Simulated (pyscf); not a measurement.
**Routes from HO–SiH(OH)–OH + H₂O**

The steps listed break two (row 1) or three (row 2) bonds and form two. Each was searched with GFN2-xTB (tblite) first. Optimised with ωB97X-D3(BJ)/def2-SVP in PySCF. Energies: ωB97M-D3(BJ)/def2-TZVP, eV, from the separated reactants, singlet surface; ΔG‡ with ideal gas, 1 atm, RRHO with modes under 100 cm⁻¹ raised to 100, one conformer, R ln 2 for chiral ones without a mode under 150 cm⁻¹.

```csv
products,type,ΔE‡,ΔE,ΔG‡ 298 K,ΔG‡ 900 K,ν‡ (cm⁻¹)
HO–Si(OH)(OH)–OH + H₂,four-centre exchange,1.27,-1.07,1.74,2.81,1151i
H₂O + HO–Si:–OH [singlet] + H₂O,multi-bond step,2.45,+2.51,–,–,1212i
```

A dash marks a saddle whose electronic energy lies under that of its separated products; no ΔG‡ is given there, and which of the two limits the rate is not settled by these energies. Row 1: On the reactant side the descent ends in a complex with no new bond (not fully relaxed), 0.40 eV under the separated species and 1.71 eV under the saddle at ωB97X-D3(BJ)/def2-TZVP. Row 2: On the reactant side the descent ends in a complex (not fully relaxed), 0.20 eV under the separated species and 2.71 eV under the saddle at ωB97X-D3(BJ)/def2-TZVP. On the product side the descent ends in an adduct with a O–Si contact, 0.90 eV under the separated species and 0.69 eV under the saddle at ωB97X-D3(BJ)/def2-TZVP. 

Plain bond fissions and candidates not yet searched are not listed, and one of them may be faster. Each barrier is that of the saddle found; lower ones may exist.
